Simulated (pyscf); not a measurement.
Elementary routes open to `[CH2]=[CH][F]` + `[FH]` in the gas phase (singlet surface):
A. `[F][CH2][CH2][F]` (F–H broken; C–F, C–H formed)
B. `[CH3][CH]([F])[F]` (F–H broken; C–H, C–F formed)

Structures and frequencies: ωB97X-D3(BJ)/def2-SVP in PySCF. MP2 and CC: frozen core, UHF for open shells. ΔMP2 is the change of the MP2 total energy from the triple- to the quadruple-zeta basis.

**Question.** Rank the routes by free-energy barrier at 900 K, lowest first, for CCSD(T)/def2-TZVPP + ΔMP2(QZVPP) energies (ideal gas, 1 atm, RRHO with modes under 100 cm⁻¹ raised to 100, one conformer, R ln 2 for rigid chiral ones).

**Answer.** B (73.6 kcal/mol), A (85.2 kcal/mol)

Route B is the fastest of these, ahead of the next by 11.5 kcal/mol. The most stable products are those of B (ΔG = +10.8 kcal/mol), so kinetics and thermodynamics agree. At 298 K B is still the fastest. Only these routes are compared; each barrier is that of the saddle found, and lower ones may exist. The CCSD(T) − MP2 part came from the unnamed code, without density fitting, on the same reference.
